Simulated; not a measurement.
System: CH₆ClSi₂, charge 0, multiplicity 2. SMILES: C[SiH][SiH2]Cl
Coordinates optimised at B3LYP-D3(BJ)/def2-TZVP:
```
Si
H 1 1.4899
C 1 1.8835 2 111.58
H 3 1.0904 1 110.37 2 178.10
H 3 1.0910 4 108.50 1 -121.80
H 3 1.0934 4 108.28 5 -117.07
Si 1 2.3315 2 111.60 3 127.47
H 7 1.4796 1 111.90 2 62.91
H 7 1.4839 8 108.45 1 127.72
Cl 7 2.0831 8 108.03 9 114.85
```
Charge 0, spin multiplicity 2.

Wanted: enthalpy of formation at 298 K, in kcal/mol. Conventions: non-relativistic; LANL2DZ with its own core potentials from Na on; valence correlation only; no dispersion term unless named; no spin-orbit coupling; UHF or UKS for open shells. CBS(X,Y): correlation extrapolated as X^-3; Hartree-Fock from the larger set. First-principles rows: single points at B3LYP-D3(BJ) geometries, with unscaled harmonic terms from B3LYP/6-31G* at its own minima, enthalpies of formation by atomisation with measured atoms.

```json
[
 {"species": "C[SiH][SiH2]Cl", "coefficient": "+1", "E at B3LYP/LANL2DZ, Eh": "-64.40644", "E at PBE/def2-TZVPD, Eh": "-1080.40598", "H(298 K) - E, kcal/mol": "45.33"},
 {"species": "C atom", "coefficient": "-1", "E at B3LYP/LANL2DZ, Eh": "-37.85342", "E at PBE/def2-TZVPD, Eh": "-37.79605", "H(298 K) - E, kcal/mol": "-"},
 {"species": "Cl atom", "coefficient": "-1", "E at B3LYP/LANL2DZ, Eh": "-14.89606", "E at PBE/def2-TZVPD, Eh": "-459.95933", "H(298 K) - E, kcal/mol": "-"},
 {"species": "H atom", "coefficient": "-6", "E at B3LYP/LANL2DZ, Eh": "-0.49891", "E at PBE/def2-TZVPD, Eh": "-0.49962", "H(298 K) - E, kcal/mol": "-"},
 {"species": "Si atom", "coefficient": "-2", "E at B3LYP/LANL2DZ, Eh": "-3.76347", "E at PBE/def2-TZVPD, Eh": "-289.22297", "H(298 K) - E, kcal/mol": "-"}
]
```

The atoms take no thermal term, since their enthalpies of formation at 0 K are used: the result is the sum of coefficient times E, plus the molecule's thermal term, plus number times (enthalpy of formation minus H(298) - H(0)) over the atoms. Measured values of the atoms (G2/97 table in ASE), kcal/mol:

```json
[
 {"atom": "C", "number": "1", "enthalpy of formation of the gas at 0 K": "169.98", "H(298) - H(0) of the element's standard state": "0.25"},
 {"atom": "Cl", "number": "1", "enthalpy of formation of the gas at 0 K": "28.59", "H(298) - H(0) of the element's standard state": "1.10"},
 {"atom": "H", "number": "6", "enthalpy of formation of the gas at 0 K": "51.63", "H(298) - H(0) of the element's standard state": "1.01"},
 {"atom": "Si", "number": "2", "enthalpy of formation of the gas at 0 K": "106.60", "H(298) - H(0) of the element's standard state": "0.76"}
]
```

Coupled cluster is a level with limits of its own, used here on species with T1 under 0.025 (0.045 for open shells) and stable references: CCSD(T)/CBS(aug-cc-pV(T+d)Z,aug-cc-pV(Q+d)Z). Value to compare with, CCSD(T)/CBS(aug-cc-pV(T+d)Z,aug-cc-pV(Q+d)Z): -3.7 kcal/mol. 1 Eh = 627.5095 kcal/mol.

### Question
Work the quantity out at each level, and compare with CCSD(T)/CBS(aug-cc-pV(T+d)Z,aug-cc-pV(Q+d)Z).

### Answer

- B3LYP/LANL2DZ: the sum of coefficient times E is -1.13656 Eh, or -713.20 kcal/mol; the thermal terms add 45.33; the atoms' measured terms add 712.62. Result: 44.7 kcal/mol. Its difference against CCSD(T)/CBS(aug-cc-pV(T+d)Z,aug-cc-pV(Q+d)Z) is 48.4 kcal/mol.
- PBE/def2-TZVPD: the sum of coefficient times E is -1.20694 Eh, or -757.37 kcal/mol; the thermal terms add 45.33; the atoms' measured terms add 712.62. Result: 0.6 kcal/mol. Its difference against CCSD(T)/CBS(aug-cc-pV(T+d)Z,aug-cc-pV(Q+d)Z) is 4.3 kcal/mol.
